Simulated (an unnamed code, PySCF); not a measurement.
Pulling on the O1–H2 bond and 1 like it together in H2O (SMILES O) (multiplicity 1 held, fragments rigid). Energies count from the point at 0.963 Å.
Geometry at that point (charge 0, multiplicity 1):
```xyz
3

O     -0.001     0.117     0.000
H     -0.763    -0.471     0.000
H      0.767    -0.464     0.000
```

R- and RO- levels are restricted; in cc, def2 and unpolarised 6-31G sets they are followed outwards from rest. Unrestricted levels (U-) break spin symmetry where that is lower. Left out are points that failed, MP2 points in a non-variational dive below the minimum, coupled-cluster points behind a sign of a changed root (a jump of the amplitudes, or a one-step jump against full CI or MRCI), small-basis points behind a change of solution, and semi-empirical points at long bonds. Curves can end on different states.

Frozen-core correlation. Rows in 6-31G* carry no dispersion term and start afresh at each structure (6-31G* with six Cartesian d functions).

The values were computed with the unnamed code (Gaussian basis) for Hartree–Fock, density functionals and correlated methods; PySCF for 6-31G* rows. Values without a source in brackets are computed.

Energies in kcal/mol.

```tsv
R (Å)	U-PBE/cc-pVTZ	R-BP86/6-31G*	R-wB97X-V/cc-pVTZ	U-SCS-MP2/cc-pVTZ
0.770	73.5	78.0	70.2	69.2
0.866	15.1	16.9	13.2	12.8
0.963	0.0	0.0	0.0	0.0
1.059	7.4	5.8	9.6	9.8
1.155	26.0	22.9	30.7	30.7
1.300	61.8	56.6	70.9	69.6
1.444	99.1	91.9	112.9	147.8
1.685	154.9	145.6	177.3	201.3
1.925	192.7	189.7	231.3	218.3
2.214	213.3	230.0	282.9	224.8
2.599	224.3	left out	333.8	227.1
3.081	229.2	left out	377.3	227.8
```

Doubts at one or more of the structures used: a spin-contaminated determinant (U-PBE/cc-pVTZ, U-SCS-MP2/cc-pVTZ); a restricted determinant that unrestricted orbitals would lower (R-BP86/6-31G*, R-wB97X-V/cc-pVTZ).

The unnamed code is a first-principles code.
